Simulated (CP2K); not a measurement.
# C2H4O+ (SMILES CC=[O+]): PM3

Aim: the energy difference between two shapes of C2H4O+ at PM3, from 2 runs. 

The calculation is run with CP2K 2026.2.

5 further runs of the same task are left out: 2 that didn't finish, 3 set aside as unsound or not needed.

### 1 The system as given

C2H4O+ has 7 atoms, charge +1, and is taken as a doublet. As SMILES, `CC=[O+]`. The shape is that of a GFN2-xTB optimisation.

Bond lengths: C1–C2 1.476 Å, C2–O3 1.166 Å, C1–H4 1.100 Å, C1–H5 1.100 Å, C1–H6 1.091 Å, C2–H7 1.147 Å. Angles: C1–C2–O3 136.5°, C1–C2–H7 105.2°, O3–C2–H7 118.3°, C2–C1–H4 106.8°, C2–C1–H5 107.0°, C2–C1–H6 116.0°, H4–C1–H5 109.3°, H4–C1–H6 108.6°, H5–C1–H6 108.9°.

### 2 The energy at PM3

gas.inp reads:

```
&GLOBAL
  PROJECT_NAME gas
  RUN_TYPE ENERGY
  PRINT_LEVEL MEDIUM
&END GLOBAL

&FORCE_EVAL
  METHOD Quickstep
  &DFT
    CHARGE 1
    MULTIPLICITY 2
    UKS T
    &QS
      METHOD PM3
      EPS_DEFAULT 1.0E-10
      &SE
        &COULOMB
          CUTOFF [angstrom] 50
          RC_RANGE [angstrom] 0
        &END COULOMB
        &EXCHANGE
          CUTOFF [angstrom] 50
          RC_RANGE [angstrom] 0
        &END EXCHANGE
      &END SE
    &END QS
    &POISSON
      PERIODIC NONE
      POISSON_SOLVER ANALYTIC
    &END POISSON
    &SCF
      SCF_GUESS ATOMIC
      EPS_SCF 1.0E-07
      MAX_SCF 40
      &OT ON
        MINIMIZER DIIS
        PRECONDITIONER FULL_SINGLE_INVERSE
      &END OT
      &OUTER_SCF
        EPS_SCF 1.0E-07
        MAX_SCF 10
      &END OUTER_SCF
    &END SCF
    &PRINT
      &MOMENTS
        PERIODIC F
        REFERENCE COM
        MAX_MOMENT 1
      &END MOMENTS
      &MO_CUBES
        NLUMO 5
        NHOMO -1
        WRITE_CUBE F
      &END MO_CUBES
      &HIRSHFELD OFF
      &END HIRSHFELD
    &END PRINT
  &END DFT
  &SUBSYS
    &CELL
      ABC [angstrom] 14.6 14.5 14.5
      PERIODIC NONE
    &END CELL
    &COORD
      C     -0.500060     0.331700    -0.214080
      C      0.658440    -0.467950     0.228750
      O      1.270460    -1.370400    -0.184280
      H     -1.353240    -0.358300    -0.288720
      H     -0.259290     0.721750    -1.213740
      H     -0.780750     1.164160     0.432190
      H      0.964440    -0.020960     1.239880
    &END COORD
    &TOPOLOGY
      &CENTER_COORDINATES
      &END CENTER_COORDINATES
    &END TOPOLOGY
  &END SUBSYS
&END FORCE_EVAL
```

Started as:

```bash
$ OMP_NUM_THREADS=1 cp2k.psmp -i gas.inp -o gas.out
```

What it wrote:

```text
CP2K| version string:                                       CP2K version 2026.2
[...]
 GLOBAL| Method name                                                        CP2K
[...]
 GLOBAL| Run type                                                         ENERGY
[...]
                             - Atoms:                                          7
[...]
                             - Spherical basis functions:                     16
[...]
 Number of electrons:                                                          9
[...]
     1 OT DIIS     0.80E-01    0.0     0.20530405       -17.8293256350 -1.78E+01
[...]
    32 OT DIIS     0.80E-01    0.0     0.00000009       -21.3915453873 -3.00E-12
  *** SCF run converged in    32 steps ***
  Core-core repulsion energy [eV]:                            899.10120738511273
  Core Hamiltonian energy [eV]:                              -884.70436856083018
  Two-electron integral energy [eV]:                        -1192.98078328363022
  Electronic energy [eV]:                                   -1481.19476020264528
  Total energy [eV]:                                         -582.09355281753255
  Atomic reference energy [eV]:                               590.53645487273172
  Heat of formation [kcal/mol]:                               194.69796210984308
[...]
 SE_DIPOLE| Moment [Debye]          0.40756460      -1.40919010      -1.41154665
 SE_DIPOLE| Derivative [a.u.]       0.00000000       0.00000000       0.00000000
 *** WARNING in qs_scf_post_se.F:140 :: Printing of MO cube files not ***
 *** implemented for Semi-Empirical method.                           ***
 ENERGY| Total FORCE_EVAL ( QS ) energy [hartree]            -21.391545387254652
[...]
```

It took 2.7 s on 1 thread of Intel Xeon Platinum 8488C (Sapphire Rapids), shared host; peak memory 0.19 GiB.

### 3 The distorted shape

mol.inp reads:

```
&GLOBAL
 PROJECT_NAME mol
 RUN_TYPE ENERGY
 PRINT_LEVEL MEDIUM
&END GLOBAL
&FORCE_EVAL
 METHOD QUICKSTEP
 &DFT
  CHARGE 1
  MULTIPLICITY 2
  UNRESTRICTED_KOHN_SHAM T
  &QS
   METHOD PM3
   EPS_DEFAULT 1.0E-10
   &SE
    &COULOMB
     CUTOFF [angstrom] 50
     RC_RANGE [angstrom] 0
    &END COULOMB
    &EXCHANGE
     CUTOFF [angstrom] 50
     RC_RANGE [angstrom] 0
    &END EXCHANGE
   &END SE
  &END QS
  &POISSON
   PERIODIC NONE
   POISSON_SOLVER ANALYTIC
  &END POISSON
  &SCF
   SCF_GUESS ATOMIC
   EPS_SCF 1.0E-07
   MAX_SCF 40
   &OT
    MINIMIZER DIIS
    PRECONDITIONER FULL_SINGLE_INVERSE
   &END OT
   &OUTER_SCF
    EPS_SCF 1.0E-07
    MAX_SCF 10
   &END OUTER_SCF
  &END SCF
  &PRINT
   &MOMENTS
    PERIODIC F
    REFERENCE COM
    MAX_MOMENT 1
   &END MOMENTS
   &MO_CUBES
    NLUMO 5
    NHOMO -1
    WRITE_CUBE F
   &END MO_CUBES
   &HIRSHFELD OFF
   &END HIRSHFELD
  &END PRINT
 &END DFT
 &SUBSYS
  &CELL
   ABC 14.7 14.5 14.6
   PERIODIC NONE
  &END CELL
  &COORD
   C     -0.459579     0.285921    -0.120529
   C      0.745116    -0.472814     0.408922
   O      1.269609    -1.409985    -0.129343
   H     -1.404636    -0.219223    -0.205854
   H     -0.244336     0.698402    -1.314169
   H     -0.768824     1.111528     0.397751
   H      0.938353    -0.141802     1.281739
  &END COORD
  &TOPOLOGY
   &CENTER_COORDINATES
   &END CENTER_COORDINATES
  &END TOPOLOGY
 &END SUBSYS
&END FORCE_EVAL
```

Started as:

```bash
$ OMP_NUM_THREADS=1 cp2k.psmp -i mol.inp > mol.out 2>&1
```

What it wrote:

```text
CP2K| version string:                                       CP2K version 2026.2
[...]
 GLOBAL| Method name                                                        CP2K
[...]
 GLOBAL| Run type                                                         ENERGY
[...]
                             - Atoms:                                          7
[...]
                             - Spherical basis functions:                     16
[...]
 Number of electrons:                                                          9
[...]
     1 OT DIIS     0.80E-01    0.0     0.20425567       -17.7325317983 -1.77E+01
[...]
     7 OT DIIS     0.80E-01    0.0     0.00000007       -21.3522609902 -1.75E-12
  *** SCF run converged in     7 steps ***
  Core-core repulsion energy [eV]:                            893.50454349181484
  Core Hamiltonian energy [eV]:                              -881.62728063310703
  Two-electron integral energy [eV]:                        -1185.80366573468177
  Electronic energy [eV]:                                   -1474.52911350044792
  Total energy [eV]:                                         -581.02457000863308
  Atomic reference energy [eV]:                               590.53645487273172
  Heat of formation [kcal/mol]:                               219.34929325906796
[...]
 SE_DIPOLE| Moment [Debye]          0.30650563      -1.20382801      -0.99751212
 SE_DIPOLE| Derivative [a.u.]       0.00000000       0.00000000       0.00000000
 *** WARNING in qs_scf_post_se.F:140 :: Printing of MO cube files not ***
 *** implemented for Semi-Empirical method.                           ***
 ENERGY| Total FORCE_EVAL ( QS ) energy [hartree]            -21.352260990160605
[...]
```

Run time: 2.6 s. Hardware: 1 thread of Intel Xeon Platinum 8488C (Sapphire Rapids), shared host; peak memory 0.19 GiB.

### 4 Summary of results

At PM3:

```
                              quantity           value
             first shape: total energy    -21.39155 Eh
        first shape: heat of formation  194.7 kcal/mol
         distorted shape: total energy    -21.35226 Eh
    distorted shape: heat of formation  219.3 kcal/mol
energy change with the atoms displaced        1.069 eV
```

**Reading.** With the atoms displaced the energy rises by 1.07 eV (25 kcal/mol). The first shape isn't relaxed at this level, so the change isn't measured from a minimum.
